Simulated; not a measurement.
System: fcc Pt. Method: LDA (plane waves, PAW).

Run with plane-wave cutoff 520 eV, 18×18×18 k mesh, Fermi–Dirac smearing 0.1 eV, perturbation theory, force constants from a 6×6×6 q mesh, scalar-relativistic PAW data made under PBE.

Quasi-harmonic results against temperature at zero pressure (zero-point motion included, B isothermal):

```json
[
 {"T (K)": "100", "a (Å)": "3.8975", "linear α (10⁻⁶/K)": "6.52", "B (GPa)": "302.4", "C_P (J/K per mol of atoms)": "19.58", "Grüneisen γ": "2.71"},
 {"T (K)": "300", "a (Å)": "3.9038", "linear α (10⁻⁶/K)": "8.79", "B (GPa)": "292.1", "C_P (J/K per mol of atoms)": "26.01", "Grüneisen γ": "2.71"},
 {"T (K)": "400", "a (Å)": "3.9073", "linear α (10⁻⁶/K)": "9.20", "B (GPa)": "286.7", "C_P (J/K per mol of atoms)": "26.95", "Grüneisen γ": "2.71"},
 {"T (K)": "600", "a (Å)": "3.9148", "linear α (10⁻⁶/K)": "9.89", "B (GPa)": "275.3", "C_P (J/K per mol of atoms)": "28.36", "Grüneisen γ": "2.73"},
 {"T (K)": "700", "a (Å)": "3.9187", "linear α (10⁻⁶/K)": "10.23", "B (GPa)": "269.3", "C_P (J/K per mol of atoms)": "28.97", "Grüneisen γ": "2.74"},
 {"T (K)": "900", "a (Å)": "3.9270", "linear α (10⁻⁶/K)": "10.93", "B (GPa)": "256.9", "C_P (J/K per mol of atoms)": "30.12", "Grüneisen γ": "2.76"},
 {"T (K)": "1000", "a (Å)": "3.9314", "linear α (10⁻⁶/K)": "11.32", "B (GPa)": "250.5", "C_P (J/K per mol of atoms)": "30.70", "Grüneisen γ": "2.77"}
]
```

The crystal is taken as a harmonic solid at every temperature: melting, phase changes and anharmonicity beyond the change of volume are not seen. The heat capacity includes the share of the metal's thermally excited electrons.

The program is a quantum-chemistry and plane-wave code.
